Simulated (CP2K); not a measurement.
# CO2 (SMILES O=C=O): revPBE-D3(BJ)/TZV2P-MOLOPT-PBE-GTH (core potential)

Aim: the vertical singlet–triplet gap of CO2 at revPBE-D3(BJ)/TZV2P-MOLOPT-PBE-GTH (core potential), from 2 runs. 

The results are computed with CP2K 2026.2.

4 further runs of the same task are left out: 3 that didn't finish, 1 set aside as unsound or not needed.

### Step 1. The structure to begin with

CO2 has 3 atoms, charge 0, and is taken as a singlet. As SMILES, `O=C=O`. Geometry: relaxed at PBE0-D4/def2-TZVP.

Bond lengths: O1–C2 1.157 Å, C2–O3 1.157 Å. Angles: O1–C2–O3 180.0°.

### Step 2. A single-point energy at revPBE-D3(BJ)/TZV2P-MOLOPT-PBE-GTH (core potential)

File job.inp:

```
&GLOBAL
  PROJECT_NAME job
  RUN_TYPE ENERGY
  PRINT_LEVEL MEDIUM
&END GLOBAL
&FORCE_EVAL
  METHOD QUICKSTEP
  &DFT
    BASIS_SET_FILE_NAME BASIS_MOLOPT_UZH
    POTENTIAL_FILE_NAME POTENTIAL_UZH
    CHARGE 0
    MULTIPLICITY 1
    &QS
      METHOD GPW
      EPS_DEFAULT 1.0E-10
    &END QS
    &MGRID
      CUTOFF 400
      REL_CUTOFF 50
      NGRIDS 4
    &END MGRID
    &POISSON
      PERIODIC NONE
      POISSON_SOLVER MULTIPOLE
    &END POISSON
    &SCF
      SCF_GUESS ATOMIC
      EPS_SCF 1.0E-06
      MAX_SCF 80
      ADDED_MOS 3
      &DIAGONALIZATION
        ALGORITHM STANDARD
      &END DIAGONALIZATION
      &MIXING
        METHOD DIRECT_P_MIXING
        ALPHA 0.4
      &END MIXING
    &END SCF
    &XC
      &XC_FUNCTIONAL
        &PBE
          PARAMETRIZATION REVPBE
        &END PBE
      &END XC_FUNCTIONAL
      &VDW_POTENTIAL
        POTENTIAL_TYPE PAIR_POTENTIAL
        &PAIR_POTENTIAL
          TYPE DFTD3(BJ)
          PARAMETER_FILE_NAME dftd3.dat
          REFERENCE_FUNCTIONAL revPBE
          R_CUTOFF 15
        &END PAIR_POTENTIAL
      &END VDW_POTENTIAL
    &END XC
    &PRINT
      &MOMENTS
        PERIODIC F
        REFERENCE COM
        MAX_MOMENT 1
      &END MOMENTS
      &MO ON
        ENERGIES T
        OCCUPATION_NUMBERS T
        NDIGITS 6
        &EACH
          QS_SCF 0
        &END EACH
        ADD_LAST NUMERIC
      &END MO
      &HIRSHFELD OFF
      &END HIRSHFELD
    &END PRINT
  &END DFT
  &SUBSYS
    &CELL
      ABC [angstrom] 7.7 9.2 7.2
      PERIODIC NONE
    &END CELL
    &COORD
      O      4.221685     3.508125     3.688260
      C      3.850185     4.600075     3.600100
      O      3.478315     5.691875     3.511740
    &END COORD
    &KIND O
      BASIS_SET TZV2P-MOLOPT-PBE-GTH-q6
      POTENTIAL GTH-PBE-q6
    &END KIND
    &KIND C
      BASIS_SET TZV2P-MOLOPT-PBE-GTH-q4
      POTENTIAL GTH-PBE-q4
    &END KIND
  &END SUBSYS
&END FORCE_EVAL
```

Launch:

```console
OMP_NUM_THREADS=1 cp2k.psmp job.inp > job.out
```

Output:

```text
CP2K| version string:                                       CP2K version 2026.2
[...]
 GLOBAL| Method name                                                        CP2K
[...]
 GLOBAL| Run type                                                         ENERGY
[...]
 DFT| Spin restricted Kohn-Sham (RKS) calculation                            RKS
 DFT| Multiplicity                                                             1
[...]
 DFT| Charge                                                                   0
[...]
 FUNCTIONAL| PBE:
[...]
 QS| Method:                                                                 GPW
[...]
 QS| Density cutoff [a.u.]:                                                200.0
[...]
 QS| Relative density cutoff [a.u.]:                                        25.0
[...]
                             - Atoms:                                          3
[...]
                             - Spherical basis functions:                     87
[...]
 Number of electrons:                                                         16
[...]
     1 P_Mix/Diag. 0.40E+00    0.5     0.92537892       -37.5962878215 -3.76E+01
[...]
    15 DIIS/Diag.  0.55E-06    0.5     0.00000019       -37.8035474917 -4.99E-12
  *** SCF run converged in    15 steps ***
[...]
  Overlap energy of the core charge distribution:               0.00000362722311
  Self energy of the core charge distribution:                -96.41505189565922
  Core Hamiltonian energy:                                     27.88212178501085
  Hartree energy:                                              39.47345358354502
  Exchange-correlation energy:                                 -8.74149226978348
  Dispersion energy:                                           -0.00258232206375
  Total energy:                                               -37.80354749172746
[...]
                     Mulliken Population Analysis
 #  Atom  Element  Kind  Atomic population                           Net charge
       1     O        1          6.487261                             -0.487261
       2     C        2          3.025480                              0.974520
       3     O        1          6.487259                             -0.487259
 # Total charge                             16.000000                 -0.000000
[...]
  Dipole moment [Debye]
    X=  0.4022133E-03 Y=  0.1972024E-03 Z=  0.2218119E-03  Total=      0.0004999
 ENERGY| Total FORCE_EVAL ( QS ) energy [hartree]            -37.803547491727457
[...]
```

Run time: 9 s. Hardware: 1 thread of Arm Neoverse V2, shared host; peak memory 0.5 GiB.

### Step 3. The triplet at the same level

File run.inp:

```
&global
 project run
 run_type ENERGY
 print_level MEDIUM
&end
&force_eval
 method Quickstep
 &dft
  basis_set_file_name BASIS_MOLOPT_UZH
  potential_file_name POTENTIAL_UZH
  charge 0
  multiplicity 3
  uks T
  &qs
   method GPW
   eps_default 1.0E-10
  &end
  &mgrid
   cutoff 400
   rel_cutoff 50
   ngrids 4
  &end
  &poisson
   periodic NONE
   poisson_solver MULTIPOLE
  &end
  &scf
   scf_guess ATOMIC
   eps_scf 1.0E-06
   max_scf 40
   &ot ON
    minimizer CG
    preconditioner FULL_SINGLE_INVERSE
    linesearch 3PNT
   &end
   &outer_scf
    eps_scf 1.0E-06
    max_scf 10
   &end
  &end
  &xc
   &xc_functional
    &pbe
     parametrization REVPBE
    &end
   &end
   &vdw_potential
    potential_type PAIR_POTENTIAL
    &pair_potential
     type DFTD3(BJ)
     parameter_file_name dftd3.dat
     reference_functional revPBE
     r_cutoff 15
    &end
   &end
  &end
  &print
   &moments
    periodic F
    reference COM
    max_moment 1
   &end
   &mo_cubes
    nlumo 1
    nhomo -1
    write_cube F
   &end
   &hirshfeld OFF
   &end
  &end
 &end
 &subsys
  &cell
   abc [angstrom] 7.7 9.2 7.2
   periodic NONE
  &end
  &coord
   O      0.371620    -1.091900     0.088230
   C      0.000120     0.000050     0.000070
   O     -0.371750     1.091850    -0.088290
  &end
  &topology
   &center_coordinates
   &end
  &end
  &kind O
   basis_set TZV2P-MOLOPT-PBE-GTH-q6
   potential GTH-PBE-q6
  &end
  &kind C
   basis_set TZV2P-MOLOPT-PBE-GTH-q4
   potential GTH-PBE-q4
  &end
 &end
&end
```

Launch:

```console
OMP_NUM_THREADS=1 cp2k.psmp -i run.inp > run.out 2>&1
```

Output:

```text
CP2K| version string:                                       CP2K version 2026.2
[...]
 GLOBAL| Method name                                                        CP2K
[...]
 GLOBAL| Run type                                                         ENERGY
[...]
 DFT| Spin unrestricted (spin-polarized) Kohn-Sham calculation               UKS
 DFT| Multiplicity                                                             3
[...]
 DFT| Charge                                                                   0
[...]
 FUNCTIONAL| PBE:
[...]
 QS| Method:                                                                 GPW
[...]
 QS| Density cutoff [a.u.]:                                                200.0
[...]
 QS| Relative density cutoff [a.u.]:                                        25.0
[...]
                             - Atoms:                                          3
[...]
                             - Spherical basis functions:                     87
[...]
 Number of electrons:                                                          9
[...]
     1 OT CG       0.64E-01    0.9     0.09666967       -36.3747803401 -3.64E+01
[...]
    28 OT CG       0.83E-01    1.0     0.00000087       -37.5191405977 -1.18E-10
  *** SCF run converged in    28 steps ***
[...]
  Overlap energy of the core charge distribution:               0.00000362722311
  Self energy of the core charge distribution:                -96.41505189565922
  Core Hamiltonian energy:                                     28.35957003634266
  Hartree energy:                                              39.32128001814677
  Exchange-correlation energy:                                 -8.78236006169571
  Dispersion energy:                                           -0.00258232206375
  Total energy:                                               -37.51914059770614
[...]
                     Mulliken Population Analysis
 #  Atom  Element  Kind  Atomic population (alpha,beta) Net charge  Spin moment
       1     O        1         3.527251     2.855847    -0.383098     0.671403
       2     C        2         1.945502     1.288301     0.766197     0.657201
       3     O        1         3.527247     2.855851    -0.383099     0.671396
 # Total charge and spin        9.000000     7.000000     0.000000     2.000000
[...]
  Dipole moment [Debye]
    X= -0.2406898E-02 Y= -0.7518104E-03 Z=  0.6601615E-03  Total=      0.0026066
[...]
 HOMO - LUMO gap [eV] :    1.257409
 ENERGY| Total FORCE_EVAL ( QS ) energy [hartree]            -37.519140597706141
[...]
```

Run time: 2.4 min. Hardware: 1 thread of Arm Neoverse V2, shared host; peak memory 0.62 GiB.

### Step 4. Summary of results

Level: revPBE-D3(BJ)/TZV2P-MOLOPT-PBE-GTH (core potential).

| quantity | value |
| --- | --- |
| singlet: total energy | -37.80355 Eh |
| singlet: dipole moment | 0.00 D |
| singlet: HOMO energy | -8.98 eV |
| singlet: LUMO energy | -0.16 eV |
| singlet: HOMO–LUMO gap | 8.82 eV |
| singlet: dispersion energy | -6.78 kJ/mol |
| triplet: total energy | -37.51914 Eh |
| triplet: dipole moment | 0.00 D |
| triplet: HOMO energy (highest over α and β) | -1.15 eV |
| triplet: dispersion energy | -6.78 kJ/mol |
| triplet: ⟨S²⟩ | 2.004 |
| vertical energy of the triplet above the singlet | 7.739 eV |

In words: At this shape the triplet lies 7.74 eV (178 kcal/mol) above the singlet.
